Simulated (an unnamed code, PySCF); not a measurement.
Gas-phase enthalpy of formation at 298 K, by the atomisation route, of CCC=O (SMILES; C3H6O). Structures are relaxed separately at B3LYP-D3(BJ)/def2-TZVP in the unnamed code, one conformer each, not searched for the lowest. Correlated levels leave the core frozen unless marked. Open shells are spin-unrestricted. No spin-orbit coupling. No relativistic terms. Basis-set limits of correlation are two-point, X^-3; Hartree-Fock from the larger set. The bracket is a focal-point correction in the basis named. Thermal terms are rigid-rotor harmonic-oscillator values from B3LYP-D3(BJ) frequencies (PySCF) at 298.15 K and 1 atm. 1 Eh = 627.5095 kcal/mol.

```json
[
 {"species": "CCC=O", "count": "1", "E, RI-MP2/CBS(aug-cc-pVTZ,aug-cc-pVQZ)+[CCSD(T)-MP2]/aug-cc-pVTZ (unnamed code) (Eh)": "-192.92776", "E, PBE/def2-TZVPD (unnamed code) (Eh)": "-192.97767", "measured ΔHf at 0 K (kcal/mol)": "-", "H(298) - H(0) of the element (kcal/mol)": "-"},
 {"species": "C atom", "count": "3", "E, RI-MP2/CBS(aug-cc-pVTZ,aug-cc-pVQZ)+[CCSD(T)-MP2]/aug-cc-pVTZ (unnamed code) (Eh)": "-37.79159", "E, PBE/def2-TZVPD (unnamed code) (Eh)": "-37.79605", "measured ΔHf at 0 K (kcal/mol)": "169.98", "H(298) - H(0) of the element (kcal/mol)": "0.25"},
 {"species": "H atom", "count": "6", "E, RI-MP2/CBS(aug-cc-pVTZ,aug-cc-pVQZ)+[CCSD(T)-MP2]/aug-cc-pVTZ (unnamed code) (Eh)": "-0.49995", "E, PBE/def2-TZVPD (unnamed code) (Eh)": "-0.49962", "measured ΔHf at 0 K (kcal/mol)": "51.63", "H(298) - H(0) of the element (kcal/mol)": "1.01"},
 {"species": "O atom", "count": "1", "E, RI-MP2/CBS(aug-cc-pVTZ,aug-cc-pVQZ)+[CCSD(T)-MP2]/aug-cc-pVTZ (unnamed code) (Eh)": "-75.00563", "E, PBE/def2-TZVPD (unnamed code) (Eh)": "-75.01069", "measured ΔHf at 0 K (kcal/mol)": "58.99", "H(298) - H(0) of the element (kcal/mol)": "1.04"}
]
```

Molecule: zero-point energy 52.76, H(298) - H(0) 3.72 kcal/mol. The route leaves out scalar relativity and anharmonic zero-point terms, the atoms' spin-orbit terms, and in the frozen-core level the core correlation. Atomic data: G2/97 table in ASE.

Task: Work out De, D0 and ΔHf at 0 and 298 K at both levels, and their errors against the measured value.

Result: 
The atoms' values sum to 878.71 (0 K) and 7.85 (thermal), in kcal/mol.
- RI-MP2/CBS(aug-cc-pVTZ,aug-cc-pVQZ)+[CCSD(T)-MP2]/aug-cc-pVTZ: De = 971.17; D0 = 971.17 - 52.76 = 918.41; ΔHf(0 K) = 878.71 - 918.41 = -39.70; ΔHf(298 K) = -39.70 + 3.72 - 7.85 = -43.83; error +0.6.
- PBE/def2-TZVPD: De = 992.16; D0 = 992.16 - 52.76 = 939.40; ΔHf(0 K) = 878.71 - 939.40 = -60.69; ΔHf(298 K) = -60.69 + 3.72 - 7.85 = -64.82; error -20.4.
Measured: -44.4 kcal/mol (CRC Handbook, as tabulated in the package chemicals). This is an older compilation, not checked against later work.
